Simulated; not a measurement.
1T (CdI2-type) ZrTe2: cohesive energy by level of theory

No measured value is used here.

```
level (code)     value (eV/atom)  cell (Å³/atom)
---------------  ---------------  --------------
LDA                5.56           27.65
PBE                4.57           32.10
PBEsol             5.03           28.53
r²SCAN             4.48           32.50
HSE06              4.44           32.41
```

Density-functional levels without +SOC have no spin–orbit coupling, which shifts binding energies of heavy elements. LDA, PBE, PBEsol, r²SCAN, HSE06: the cell comes from a level without a dispersion term, which matters for the spacing of layers, chains or molecules. LDA, PBE, PBEsol, r²SCAN, HSE06: the relaxation could not lower the start's symmetry, so the cell can be a saddle point above a distorted one. PBEsol, r²SCAN, HSE06: the free Zr atom has four unpaired electrons, whereas the real atom's ground state is a triplet with two, as in the LDA run, so differences between levels also carry this change of atomic state. HSE06: the free atom's electronic state is in doubt. Each level is taken at its own relaxed cell. Cutoffs and k meshes differ between the levels. The program's density-functional and Hartree–Fock values are scalar-relativistic unless marked +SOC, with PAW data made under PBE.

The program is a quantum-chemistry and plane-wave code.
